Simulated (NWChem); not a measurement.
# trifluoromethane (CHF3); SMILES FC(F)F

```xyz
5

F      0.8805     0.8805    -0.1260
C      0.0000     0.0000     0.3340
F      0.3223    -1.2028    -0.1260
F     -1.2028     0.3223    -0.1260
H      0.0000     0.0000     1.4372
```
Atoms are numbered in this order, from 1.

Program: NWChem. Pople sets run with spherical d functions. Coordinates come from a PBE0/def2-SVP optimisation. B3LYP is NWChem's, with the RPA form of VWN correlation. Atomic charges in e: unrestrained fits to the electrostatic potential beside Mulliken populations; buried atoms are poorly determined by the fit.

For level Hartree-Fock/6-31G*:

| Item | Result |
|---|---|
| Mulliken F1 | -0.40 |
| Mulliken C2 | 1.03 |
| Mulliken F3 | -0.40 |
| Mulliken F4 | -0.40 |

Question: Estimate the same quantities for level B3LYP/def2-SVP.

Answer: 
| Property | Value |
|---|---|
| Mulliken F1 | -0.18 |
| Mulliken C2 | 0.53 |
| Mulliken F3 | -0.18 |
| Mulliken F4 | -0.18 |
